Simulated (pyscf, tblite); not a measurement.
**Routes from HS–Ga(Cl)–Cl (SMILES [SH][Ga]([Cl])[Cl]) + H• (SMILES [H])**

Candidate steps break at most two bonds and form at most two. Each was searched with GFN2-xTB (tblite) first. Single points on ωB97X-D3(BJ)/def2-SVP structures (PySCF, gas phase). Energies: ωB97M-D3(BJ)/def2-TZVP, eV, from the separated reactants, doublet surface; ΔG‡ with ideal gas, 1 atm, RRHO with modes under 100 cm⁻¹ raised to 100, one conformer, R ln 2 for chiral ones without a mode under 150 cm⁻¹.

```
products                           type   ΔE‡     ΔE  ΔG‡ 298 K  ΔG‡ 900 K  ν‡ (cm⁻¹)
-----------------  --------------------  ----  -----  ---------  ---------  ---------
•S–Ga(Cl)–Cl + H₂  hydrogen abstraction  0.15  -0.57       0.37       0.96       968i
H₂S + [Cl–Ga–Cl]•     substitution at S  0.19  -0.56       0.48       1.08       839i
[HS–Ga–Cl]• + HCl         atom transfer  0.60  -0.29       0.87       1.44      1104i
```

Row 2: On the product side the descent ends in an adduct with a Ga–S contact, 0.57 eV under the separated species and 1.10 eV under the saddle at ωB97X-D3(BJ)/def2-TZVP. Row 3: On the product side the descent ends in a complex (not fully relaxed), 0.25 eV under the separated species and 1.04 eV under the saddle at ωB97X-D3(BJ)/def2-TZVP. 

Candidates for which no direct saddle was found, with how the search ended (this doesn't prove that none exists):
- SH + Cl–GaH–Cl: saddle found joins the same species on both sides
- S + Cl–GaH–Cl + H: no maximum along the driven path

Plain bond fissions and candidates not yet searched are not listed, and one of them may be faster. Each barrier is that of the saddle found; lower ones may exist. Elements up to Kr have no core potential and no relativistic terms here.
